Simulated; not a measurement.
Pulling on the Al1–H2 bond in AlH (multiplicity 1 held). Energies count from the point at 1.662 Å.


Restricted levels (R-, RO-) in cc, def2 and unpolarised 6-31G sets keep to the state of the molecule at rest. Active spaces are followed from rest. Full CI gives the lowest state of the spin. Levels need not reach the same state.

Correlated levels freeze the cores.

Programs: an electronic-structure code with Gaussian orbitals. Each number belongs to the level named beside it.

R-PBE/cc-pV(T+d)Z gives 373.8 kJ/mol for the energy at R = 6.648 Å.

How do the other levels lie against it? Give each less PBE: R-r2SCAN/cc-pV(T+d)Z, R-wB97X-V/cc-pV(T+d)Z, R-MP2/cc-pV(T+d)Z, R-CCSD(T)/cc-pV(T+d)Z, SC-NEVPT2 on CASSCF(4,5)/cc-pV(T+d)Z, FIC-MRCISD+Q on CASSCF(4,5)/cc-pV(T+d)Z, FCI/cc-pV(T+d)Z.

R-r2SCAN/cc-pV(T+d)Z 28.6; R-wB97X-V/cc-pV(T+d)Z 169.7; R-MP2/cc-pV(T+d)Z 40.1; R-CCSD(T)/cc-pV(T+d)Z -179.1; SC-NEVPT2 on CASSCF(4,5)/cc-pV(T+d)Z -79.0; FIC-MRCISD+Q on CASSCF(4,5)/cc-pV(T+d)Z -70.5; FCI/cc-pV(T+d)Z -71.6 kJ/mol. 3 of 7 lie above PBE; the widest gap is to R-CCSD(T)/cc-pV(T+d)Z. That value lies far below full CI: it is a failure of restricted coupled cluster on the broken bond, not the bond's true energy.

Doubts at one or more of the structures used: a restricted determinant that unrestricted orbitals would lower (R-PBE/cc-pV(T+d)Z, R-r2SCAN/cc-pV(T+d)Z, R-wB97X-V/cc-pV(T+d)Z, R-MP2/cc-pV(T+d)Z, R-CCSD(T)/cc-pV(T+d)Z); other coupled-cluster roots lie near (R-CCSD(T)/cc-pV(T+d)Z); T1 above 0.05 (R-CCSD(T)/cc-pV(T+d)Z).
